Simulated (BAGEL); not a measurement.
# H2O3 (trioxidane): levels of theory compared

Aim: a comparison of 3 runs (HF/STO-3G, HF/6-311G**, B3LYP/6-31G*) of H2O3 (trioxidane). 

Program for the calculation: BAGEL 1.2.2.

2 further runs of the same task are left out: 2 that didn't finish.

**1. The molecule**

The species is H2O3 (5 atoms), meant as a singlet with charge 0. SMILES: `OOO`. The coordinates come from a GFN2-xTB relaxation. This is a higher conformer, about 11 kJ/mol above the lowest found by a separate search.

Bond lengths: O1–O2 1.390 Å, O2–O3 1.391 Å, O1–H4 0.972 Å, O3–H5 0.972 Å. Angles: O1–O2–O3 110.7°, O2–O1–H4 106.7°, O2–O3–H5 106.5°.

**2. A single-point energy at HF/STO-3G (run 1)**

input.json reads:

```json
{ "bagel": [

{
  "title": "molecule",
  "basis": "sto-3g",
  "df_basis": "qzvpp-jkfit",
  "angstrom": false,
  "geometry": [
    { "atom": "O", "xyz": [    -1.85952830,    -1.30903218,    -0.26032867 ] },
    { "atom": "O", "xyz": [    -0.24005191,    -0.09276666,     1.41202226 ] },
    { "atom": "O", "xyz": [     2.22313050,    -0.10731755,     0.49533501 ] },
    { "atom": "H", "xyz": [    -2.60542210,    -0.00287238,    -1.31519269 ] },
    { "atom": "H", "xyz": [     2.48185291,     1.51198877,    -0.33183591 ] }
  ]
},

{ "title": "hf", "df": false },

{ "title": "print", "file": "orbitals.molden", "orbitals": true }

]}
```

Run with:

```console
$ BAGEL_NUM_THREADS=1 BAGEL input.json > input.out
```

What it wrote:

```text
* using 1 threads per process

  ===============================================================
  ===============================================================

  *** Geometry ***

  { "atom" : "O", "xyz" : [     -1.859528,     -1.309032,     -0.260329 ] },
  { "atom" : "O", "xyz" : [     -0.240052,     -0.092767,      1.412022 ] },
  { "atom" : "O", "xyz" : [      2.223130,     -0.107318,      0.495335 ] },
  { "atom" : "H", "xyz" : [     -2.605422,     -0.002872,     -1.315193 ] },
  { "atom" : "H", "xyz" : [      2.481853,      1.511989,     -0.331836 ] },

  Number of auxiliary basis functions:      267

  Since a DF basis is specified, we compute 2- and 3-index integrals:
    o Being stored without compression. Storage requirement is 0.001 GB

  Number of basis functions:       17
  Number of electrons      :       26

    * METHOD: MOLECULE                             0.04

  *** RHF ***

  === Nuclear Repulsion ===
    79.9473260122

      * DIIS with orbital gradients will be used.

  === RHF iteration (sto-3g) ===
      0       -222.50915811          0.02525446           0.01
      1       -222.56480672          0.00691512           0.01
      2       -222.57006896          0.00214712           0.01
      3       -222.57072837          0.00067830           0.01
      4       -222.57082507          0.00013952           0.01
      5       -222.57082979          0.00004216           0.01
      6       -222.57083023          0.00001568           0.01
      7       -222.57083029          0.00000403           0.01
      8       -222.57083030          0.00000079           0.01
      9       -222.57083030          0.00000023           0.01
     10       -222.57083030          0.00000007           0.01
     11       -222.57083030          0.00000002           0.01
     12       -222.57083030          0.00000001           0.01
    * SCF iteration converged.

    * Permanent dipole moment:
           (    0.135871,    -0.909010,     0.670436) a.u.

    * METHOD: HF                                   0.13

    * METHOD: PRINT                                0.00

  ===============================================================
```

Wall time 0.3 s (1 thread of Arm Neoverse V1, shared host); peak memory 0.08 GiB.

**3. A single-point energy at HF/6-311G(d,p) (run 2)**

input.json reads:

```json
{ "bagel": [

{
  "title": "molecule",
  "basis": "6-311gss.json",
  "df_basis": "qzvpp-jkfit",
  "geometry": [
    { "atom": "O", "xyz": [ -1.85952830, -1.30903218, -0.26032867 ] },
    { "atom": "O", "xyz": [ -0.24005191, -0.09276666,  1.41202226 ] },
    { "atom": "O", "xyz": [  2.22313050, -0.10731755,  0.49533501 ] },
    { "atom": "H", "xyz": [ -2.60542210, -0.00287238, -1.31519269 ] },
    { "atom": "H", "xyz": [  2.48185291,  1.51198877, -0.33183591 ] }
  ]
},
{
  "title": "hf",
  "df": "false"
},
{
  "title": "print",
  "file": "orbitals.molden",
  "orbitals": "true"
}

]}
```

The basis set 6-311G** is read from a file made from the Basis Set Exchange's data (not shown).

Run with:

```console
$ BAGEL_NUM_THREADS=1 BAGEL input.json > input.out
```

What it wrote:

```text
* using 1 threads per process

  ===============================================================
  ===============================================================

  *** Geometry ***

  { "atom" : "O", "xyz" : [     -1.859528,     -1.309032,     -0.260329 ] },
  { "atom" : "O", "xyz" : [     -0.240052,     -0.092767,      1.412022 ] },
  { "atom" : "O", "xyz" : [      2.223130,     -0.107318,      0.495335 ] },
  { "atom" : "H", "xyz" : [     -2.605422,     -0.002872,     -1.315193 ] },
  { "atom" : "H", "xyz" : [      2.481853,      1.511989,     -0.331836 ] },

  Number of auxiliary basis functions:      267

  Since a DF basis is specified, we compute 2- and 3-index integrals:
    o Being stored without compression. Storage requirement is 0.009 GB

  Number of basis functions:       66
  Number of electrons      :       26

    * METHOD: MOLECULE                             0.07

  *** RHF ***

  === Nuclear Repulsion ===
    79.9473260122

      * DIIS with orbital gradients will be used.

  === RHF iteration (6-311gss.json) ===
      0       -220.02841510          0.06265457           0.16
      1       -224.28282028          0.08882553           0.16
      2       -225.46182940          0.02549813           0.15
      3       -225.58540919          0.00737463           0.15
      4       -225.59678753          0.00266510           0.15
      5       -225.59948570          0.00061603           0.15
      6       -225.59975920          0.00025754           0.15
      7       -225.59979056          0.00012046           0.14
      8       -225.59979955          0.00004436           0.14
      9       -225.59980070          0.00001488           0.14
     10       -225.59980078          0.00000744           0.14
     11       -225.59980080          0.00000264           0.14
     12       -225.59980080          0.00000097           0.14
     13       -225.59980080          0.00000042           0.13
     14       -225.59980080          0.00000022           0.13
     15       -225.59980080          0.00000009           0.13
     16       -225.59980080          0.00000004           0.13
     17       -225.59980080          0.00000002           0.12
     18       -225.59980080          0.00000001           0.12
    * SCF iteration converged.

    * Permanent dipole moment:
           (    0.168522,    -1.140195,     0.851019) a.u.

    * METHOD: HF                                   2.77

    * METHOD: PRINT                                0.01

  ===============================================================
```

It took 3 s on 1 thread of Arm Neoverse V1, shared host; peak memory 0.08 GiB.

**4. The energy at B3LYP/6-31G(d) (density fitting with qzvpp-jkfit, Cartesian functions) (run 3)**

input.json reads:

```json
{ "bagel": [

{
  "title": "molecule",
  "basis": "6-31gs.json",
  "df_basis": "qzvpp-jkfit",
  "angstrom": true,
  "cartesian": true,
  "geometry": [
    { "atom": "O", "xyz": [   -0.984020,   -0.692710,   -0.137760 ] },
    { "atom": "O", "xyz": [   -0.127030,   -0.049090,    0.747210 ] },
    { "atom": "O", "xyz": [    1.176430,   -0.056790,    0.262120 ] },
    { "atom": "H", "xyz": [   -1.378730,   -0.001520,   -0.695970 ] },
    { "atom": "H", "xyz": [    1.313340,    0.800110,   -0.175600 ] }
  ]
},
{
  "title": "ks",
  "xc_func": "b3lyp"
},
{
  "title": "print",
  "file": "orbitals.molden",
  "orbitals": true
}

]}
```

The basis set 6-31G* is read from a file made from the Basis Set Exchange's data (not shown).

Run with:

```console
$ BAGEL_NUM_THREADS=1 BAGEL input.json > input.out
```

What it wrote:

```text
* using 1 threads per process

  ===============================================================
  ===============================================================

  Cartesian basis functions are used
  *** Geometry ***

  { "atom" : "O", "xyz" : [     -1.859528,     -1.309032,     -0.260329 ] },
  { "atom" : "O", "xyz" : [     -0.240052,     -0.092767,      1.412022 ] },
  { "atom" : "O", "xyz" : [      2.223131,     -0.107318,      0.495335 ] },
  { "atom" : "H", "xyz" : [     -2.605422,     -0.002872,     -1.315193 ] },
  { "atom" : "H", "xyz" : [      2.481853,      1.511989,     -0.331836 ] },

  Number of auxiliary basis functions:      319

  Since a DF basis is specified, we compute 2- and 3-index integrals:
    o Being stored without compression. Storage requirement is 0.006 GB

  Number of basis functions:       49
  Number of electrons      :       26

    * METHOD: MOLECULE                             0.07

  *** Kohn-Sham DFT ***

    * Removing 7307 points whose weight is below 1.00e-10
    * Grid points: 67223

  === Nuclear Repulsion ===
    79.9473259032

       - DIIS with orbital gradients will be used.

  === KS iteration (b3lyp / 6-31gs.json) ===
      0       -209.29045256          0.20713908           0.12
      1       -207.44945212          0.22772465           0.10
      2       -212.35060800          0.22137904           0.09
      3       -225.64000191          0.08056868           0.09
      4       -225.89214232          0.06953427           0.09
      5       -226.65838386          0.00823149           0.09
      6       -226.66924140          0.00178393           0.09
      7       -226.66972506          0.00020821           0.09
      8       -226.66972934          0.00014289           0.09
      9       -226.66973238          0.00004715           0.09
     10       -226.66973273          0.00000319           0.09
     11       -226.66973273          0.00000082           0.09
     12       -226.66973273          0.00000007           0.09
     13       -226.66973273          0.00000002           0.09
     14       -226.66973273          0.00000002           0.09
     15       -226.66973273          0.00000001           0.09
     16       -226.66973273          0.00000000           0.09
    * SCF iteration converged.

    * Permanent dipole moment:
           (    0.158153,    -1.052438,     0.772360) a.u.

    * METHOD: KS                                   1.79

    * METHOD: PRINT                                0.01

  ===============================================================
```

It took 2 s on 1 thread of Arm Neoverse V1, shared host; peak memory 0.18 GiB.

**5. Overview of the runs**

```
run                                                                 level  integral approximation  Cartesian functions  energy (Eh)  dipole moment (D)  HOMO energy (eV)  LUMO energy (eV)  wall time
  1                                                             HF/STO-3G                    none                   no  -222.570830               2.89             -9.95             11.89      0.3 s
  2                                                           HF/6-311G**                    none                   no  -225.599801               3.64            -13.33              3.58        3 s
  3  B3LYP/6-31G* (density fitting with qzvpp-jkfit, Cartesian functions)             qzvpp-jkfit                  yes  -226.669733               3.34             -7.82              0.52        2 s
```

**6. Results**

| quantity | value |
| --- | --- |
| run 3: total energy | -226.66973 Eh |
| run 3: dipole moment | 3.34 D |
| run 3: HOMO energy | -7.82 eV |
| run 3: LUMO energy | 0.52 eV |
| run 3: HOMO–LUMO gap | 8.34 eV |

In words: The dipole moment (its size) runs from 2.89 D (HF/STO-3G) to 3.64 D (HF/6-311G**). The HOMO–LUMO gap runs from 8.34 eV (B3LYP/6-31G*) to 21.84 eV (HF/STO-3G). The two ends differ in method and basis. In run 1 the basis is minimal, so the values are rough. All runs together took 5.3 s, the longest 3 s.
